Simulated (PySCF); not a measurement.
**[CCl3]+: from structure and modes to constants**

Computed with PySCF, PBE0, basis C def2-TZVP, Cl def2-TZVP (no relativity, density fitting).

The singlet minimum has D3h symmetry. Masses (u): C 12.00000, Cl 34.96885.

```xyz
4
charge 1 multiplicity 1, angstrom
C     0.0000    0.0000    0.0000
Cl   -0.0001    0.0000    1.6407
Cl    1.4209    0.0000   -0.8203
Cl   -1.4208    0.0000   -0.8204
```

Harmonic wavenumbers (cm⁻¹): 313.6 (e', ×2), 536.5 (a2'', ×1), 563.7 (a1', ×1), 1076.6 (e', ×2).

(1) Find the principal moments of inertia and the rotational constants. What kind of rotor is it?

(2) What is the harmonic zero-point energy?

(3) Find the vibrational entropy and heat capacity at 298.15 K.

(4) Give the standard entropy (298.15 K, 1 bar) by its translational, rotational, vibrational and spin parts, and Cp.

Results:

(1) About the centre of mass I = 141.2, 141.2, 282.4 u Å². With B = 16.8576/I this gives 0.1194, 0.1194, 0.05969 cm⁻¹. The molecule is an oblate symmetric top.

(2) Half the sum of all 6 wavenumbers, 3881/2 = 1940 cm⁻¹, which is 23.2 kJ/mol (1 cm⁻¹ = 0.0119627 kJ/mol).

(3) With u = 1.43878 ω/T, each mode gives S = R[u/(eᵘ−1) − ln(1−e⁻ᵘ)] and C = R u² eᵘ/(eᵘ−1)².
```csv
ω (cm⁻¹),u,S (J/(mol K)),C (J/(mol K))
313.6 (×2),1.513,5.62,6.89
536.5,2.589,2.40,4.89
563.7,2.720,2.16,4.64
1076.6 (×2),5.195,0.29,1.26
```
The sums over all modes are S = 16.4 and C = 25.8 J/(mol K); the softest mode gives 34 % of the entropy (each member, where degenerate).

(4) Sackur–Tetrode with M = 116.91 u gives 168.2; rotation with symmetry number 6 gives 98.2; vibration 16.4; spin R ln 1 = 0.0. The total is 282.9 J/(mol K), and Cp = 4 R + 25.8 = 59.1 J/(mol K).

Other isomers or separated fragments may lie lower.

Timing: the PySCF run behind this (4 atoms in its input) took 20 s of wall time on 4 threads (processor not recorded).
